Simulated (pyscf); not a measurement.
PySCF, gas phase, ωB97X-D3(BJ)/def2-SVP geometries.

Problem. List the bond dissociation enthalpies at 298 K of F–C(F)=C(F)–Cl (SMILES FC(F)=C(F)Cl) from ωB97M-D3(BJ)/def2-TZVP, from the weakest bond up.

Solution. C–Cl to F–C•=C(F)–F + Cl•: 4.25 eV; C–F to F–C(F)=C•–Cl + F•: 5.11 eV; C–F to F• + F–C•=C(F)–Cl: 5.50 eV. Ring and multiple bonds, and those that leave no two simple radicals, are not listed. The radicals are drawn with the spin at the cut bond; how far it spreads was not checked. F–C•=C(F)–Cl lies 0.39 eV over its isomer F–C(F)=C•–Cl, and others may lie lower still (electronic energy, ωB97M-D3(BJ)). Other isomers of F–C(F)=C•–Cl, F–C•=C(F)–F were not searched in full and may lie lower. Left out: the spin-orbit lowering of Cl, F.
